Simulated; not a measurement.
Rutile PbO2 was calculated with PBE-D3(BJ) (PAW).

Run with plane-wave cutoff 520 eV, 12×12×16 k mesh (along the axes of the cell as run), Fermi–Dirac smearing 0.05 eV, scalar-relativistic PAW data made under PBE.

The cell is scaled about its equilibrium volume:

Shape and atoms are relaxed at each volume.

| V (Å³/atom) | P (GPa) | direct gap at Γ (eV) | smallest gap on the k mesh (eV) | c (Å) |
|---|---|---|---|---|
| 13.929 | 5.35 | 0.663 | 0.008 | 3.431 |
| 14.219 | 2.50 | 0.654 | 0.030 | 3.436 |
| 14.509 | 0.00 | 0.646 | 0.028 | 3.441 |
| 14.799 | -2.17 | 0.637 | 0.019 | 3.444 |
| 15.090 | -4.06 | 0.629 | 0.012 | 3.448 |

The smallest gap on the k mesh (0.03 eV at the equilibrium volume) lies elsewhere than Γ–Γ. It is no converged fundamental gap: the bands can touch or overlap between the mesh points, and its uneven change with volume reflects the sampling. PBE tends to make this oxide a semimetal.

Spin–orbit coupling is not included; it can shift the bands by as much as these smallest gaps.

The program is a quantum-chemistry and plane-wave code.
